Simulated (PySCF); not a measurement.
Gas-phase reaction: 4 CH3OH + C4H8 (1-butene) → 4 CH3OCH3

Computed with PySCF (xtb for GFN2) and rigid-rotor harmonic-oscillator thermochemistry at 1 bar. The comparison is the NASA 1993 polynomial table, which mixes measured and estimated data. † marks an energy on the PBE0/def2-TZVP geometry and frequencies; other levels use their own. 6-31G* has spherical d functions here. All species are closed-shell singlets. B3LYP is the form with VWN-RPA correlation.

Levels: a) BLYP/def2-TZVP†; b) ωB97X-V/def2-TZVP†; c) PBE/def2-SVP; d) B3LYP/6-31G*; e) GFN2-xTB.

Problem. Order the levels by the distance of their ΔH°(298 K) from the table for this reaction, closest first.

Solution. a (-22 kJ), b (-46 kJ), c (-75 kJ), d (-119 kJ), e (-180 kJ)

The table gives 68 kJ. The order holds for this reaction alone, and for the 1993 entries, some of which have been revised since.
